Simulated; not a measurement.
Cost and result up the ladder for C₅H₁₂N, a doped cluster cut from the lattice of diamond (N on a surface site) (18 atoms). Charge 0, multiplicity 2. Geometry: r2SCAN-D4/def2-SVP.

| atom | x (Å) | y (Å) | z (Å) |
| --- | --- | --- | --- |
| C1 | 0.2147 | -0.8454 | -1.1176 |
| C2 | -1.1678 | -0.1661 | 0.9905 |
| C3 | 0.6880 | 1.6650 | -0.9911 |
| C4 | 1.2614 | 0.2911 | -1.0136 |
| N5 | -0.2122 | 0.5780 | 1.8061 |
| C6 | -0.4715 | -1.2658 | 0.1848 |
| H7 | 0.7072 | -1.7399 | -1.5397 |
| H8 | -0.5550 | -0.5508 | -1.8556 |
| H9 | -1.9881 | -0.6286 | 1.5836 |
| H10 | -1.6540 | 0.5433 | 0.2958 |
| H11 | 0.5526 | 2.1970 | -0.0478 |
| H12 | 0.2850 | 2.1040 | -1.9105 |
| H13 | 1.8774 | 0.1245 | -0.1133 |
| H14 | 1.9332 | 0.1943 | -1.8881 |
| H15 | 0.1628 | -0.0338 | 2.5326 |
| H16 | -0.6844 | 1.3371 | 2.2977 |
| H17 | 0.2661 | -1.7598 | 0.8470 |
| H18 | -1.2155 | -2.0443 | -0.0607 |

The program on 4 threads of Intel Xeon 6975P-C on a shared host. Times are rough, and most runs start from the orbitals of an earlier one. ωB97X-V/def2-TZVP serves as the yardstick here, not as an exact answer. Differences are given only for rows in sets of like size (and for xTB, whose basis is part of the method), since another set adds its own error. Binding counts from free atoms at the same level (C triplet, N quartet, H doublet; other spins of the atoms weren't run), without zero-point energy or a counterpoise term.

Correlated methods freeze 6 core orbitals. The rows differ in basis, and correlated rows in double-zeta sets carry the largest basis error.

Correlated methods converge slowly with the basis, most of all in double-zeta sets.

```json
{"level": "CCSD(T)/def2-SVP", "functions": "144", "binding energy per atom (eV)": "3.81", "difference from ωB97X-V/def2-TZVP (eV)": "–"}
{"level": "ωB97X-V/def2-TZVP", "functions": "258", "binding energy per atom (eV)": "3.98", "difference from ωB97X-V/def2-TZVP (eV)": "0.00"}
{"level": "PBE0-D4/def2-SVP", "functions": "144", "binding energy per atom (eV)": "4.04", "difference from ωB97X-V/def2-TZVP (eV)": "–"}
{"level": "BLYP-D4/def2-TZVP", "functions": "258", "binding energy per atom (eV)": "3.96", "difference from ωB97X-V/def2-TZVP (eV)": "-0.01"}
{"level": "HF/STO-3G", "functions": "42", "binding energy per atom (eV)": "3.61", "difference from ωB97X-V/def2-TZVP (eV)": "–"}
{"level": "BLYP-D4/def2-TZVPD", "functions": "330", "binding energy per atom (eV)": "3.96", "difference from ωB97X-V/def2-TZVP (eV)": "-0.01"}
{"level": "PBE-D4/def2-TZVPD", "functions": "330", "binding energy per atom (eV)": "4.06", "difference from ωB97X-V/def2-TZVP (eV)": "0.08"}
{"level": "LDA (SPW92)/def2-TZVP", "functions": "258", "binding energy per atom (eV)": "4.52", "difference from ωB97X-V/def2-TZVP (eV)": "0.54"}
{"level": "PBE0-D4/def2-TZVPD", "functions": "330", "binding energy per atom (eV)": "4.00", "difference from ωB97X-V/def2-TZVP (eV)": "0.03"}
{"level": "PBE-D4/def2-SVP", "functions": "144", "binding energy per atom (eV)": "4.09", "difference from ωB97X-V/def2-TZVP (eV)": "–"}
{"level": "PBE0-D4/def2-TZVP", "functions": "258", "binding energy per atom (eV)": "4.00", "difference from ωB97X-V/def2-TZVP (eV)": "0.02"}
{"level": "r2SCAN-D4/def2-TZVP (with forces)", "functions": "258", "binding energy per atom (eV)": "3.98", "difference from ωB97X-V/def2-TZVP (eV)": "0.00"}
{"level": "MP2/def2-TZVP", "functions": "258", "binding energy per atom (eV)": "3.85", "difference from ωB97X-V/def2-TZVP (eV)": "-0.12"}
{"level": "PBE-D4/def2-TZVP", "functions": "258", "binding energy per atom (eV)": "4.05", "difference from ωB97X-V/def2-TZVP (eV)": "0.08"}
```

(1) Estimate how long each takes.

## Answers

(1) HF/STO-3G 0.2 s; LDA (SPW92)/def2-TZVP 1.4 s; PBE-D4/def2-SVP 1.5 s; PBE0-D4/def2-SVP 2.4 s; PBE-D4/def2-TZVP 2.7 s; BLYP-D4/def2-TZVP 3.2 s; PBE0-D4/def2-TZVP 4.4 s; MP2/def2-TZVP 4.4 s; r2SCAN-D4/def2-TZVP (with forces) 4.9 s; PBE-D4/def2-TZVPD 4.9 s; BLYP-D4/def2-TZVPD 5.5 s; PBE0-D4/def2-TZVPD 7 s; ωB97X-V/def2-TZVP 9.5 s; CCSD(T)/def2-SVP 38 s. On shared hardware such times vary by a factor of up to 3.
